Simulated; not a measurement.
Program: an electronic-structure code.

input.yaml

```yaml
crystal:
  periodic: [false, false, false]
  atoms:
    - { symbol: F, position_ang: [1.431599, 0.064511, -1.166315] }
    - { symbol: C, position_ang: [0.204844, -0.428118, -0.916213] }
    - { symbol: C, position_ang: [-0.43776, -0.25634, 0.219627] }
    - { symbol: S, position_ang: [-0.039276, 0.30445, 1.767014] }
    - { symbol: H, position_ang: [-0.198747, -0.97131, -1.766167] }
    - { symbol: H, position_ang: [-0.96065, 1.286807, 1.862043] }
magnetization:
  spin_polarized: true
  initial_magnetization: 1
basis:
  gaussian: { orbitals: "6-31G*" }
hamiltonian:
  xc: pbe0
  dispersion: d4
neb:
  order_check: false
  images: 7
  f_tol: 0.5
  max_iterations: 8
  final_atoms:
    - { symbol: F, position_ang: [1.39282844, -0.39453161, -0.95338231] }
    - { symbol: C, position_ang: [0.12296212, -0.21392324, -0.66080569] }
    - { symbol: C, position_ang: [-0.30445406, 0.19813308, 0.56852102] }
    - { symbol: S, position_ang: [0.71337835, 0.53123032, 1.87263011] }
    - { symbol: H, position_ang: [-0.54001378, -0.42628344, -1.49603961] }
    - { symbol: H, position_ang: [-1.38469107, 0.3053749, 0.66906547] }
  initial_path:
    images:
      - { positions_ang: [[1.431599, 0.064511, -1.166315], [0.204844, -0.428118, -0.916213], [-0.43776, -0.25634, 0.219627], [-0.039276, 0.30445, 1.767014], [-0.198747, -0.97131, -1.766167], [-0.96065, 1.286807, 1.862043]] }
      - { positions_ang: [[1.43903464, 0.0283508, -1.15875133], [0.19501824, -0.40493517, -0.88286652], [-0.41991924, -0.1992884, 0.2559219], [0.00561096, 0.33559272, 1.80136101], [-0.24439557, -0.91858058, -1.72777396], [-0.97533904, 1.15886064, 1.7120979]] }
      - { positions_ang: [[1.44647029, -0.0078094, -1.15118766], [0.18519248, -0.38175234, -0.84952004], [-0.40207847, -0.1422368, 0.29221679], [0.05049793, 0.36673544, 1.83570802], [-0.29004413, -0.86585117, -1.68938092], [-0.99002809, 1.03091427, 1.56215281]] }
      - { positions_ang: [[1.45390593, -0.04396961, -1.14362399], [0.17536671, -0.35856951, -0.81617356], [-0.38423771, -0.0851852, 0.32851169], [0.09538489, 0.39787816, 1.87005503], [-0.3356927, -0.81312175, -1.65098788], [-1.00471713, 0.90296791, 1.41220771]] }
      - { positions_ang: [[1.46134157, -0.08012981, -1.13606032], [0.16554095, -0.33538667, -0.78282708], [-0.36639694, -0.0281336, 0.36480659], [0.14027186, 0.42902088, 1.90440203], [-0.38134126, -0.76039234, -1.61259484], [-1.01940617, 0.77502154, 1.26226262]] }
      - { positions_ang: [[1.44421329, -0.15873026, -1.09039081], [0.15489625, -0.30502082, -0.75232173], [-0.35091122, 0.02843307, 0.4157352], [0.28354848, 0.45457324, 1.89645905], [-0.42100939, -0.67686511, -1.58345603], [-1.1107274, 0.65760988, 1.11396333]] }
      - { positions_ang: [[1.427085, -0.23733071, -1.04472131], [0.14425154, -0.27465496, -0.72181639], [-0.3354255, 0.08499974, 0.46666381], [0.4268251, 0.4801256, 1.88851607], [-0.46067752, -0.59333789, -1.55431723], [-1.20204862, 0.54019822, 0.96566405]] }
      - { positions_ang: [[1.40995672, -0.31593116, -0.99905181], [0.13360683, -0.2442891, -0.69131104], [-0.31993978, 0.14156641, 0.51759242], [0.57010173, 0.50567796, 1.88057309], [-0.50034565, -0.50981066, -1.52517842], [-1.29336985, 0.42278656, 0.81736476]] }
      - { positions_ang: [[1.39282844, -0.39453161, -0.95338231], [0.12296212, -0.21392324, -0.66080569], [-0.30445406, 0.19813308, 0.56852102], [0.71337835, 0.53123032, 1.87263011], [-0.54001378, -0.42628344, -1.49603961], [-1.38469107, 0.3053749, 0.66906547]] }
  spring: -5.0
```

Launched with:

```bash
$ dft run input.yaml --threads 2 --pin off --max-ram 3072MiB --backend cpu --events-out ev --progress --plain --runs-dir out
```

Does this input run?

The input was rejected before any iteration.

```
Error: invalid value for `neb.spring`: must be finite and > 0; got -5 eV/Å²
```

Time and hardware: the PBE0-D4/6-31G* path search behind this (6 atoms in its input) lasted 0.03 s of wall time on 2 threads of Arm Neoverse V1. The host was shared, so the time is rough. The program was a development build.
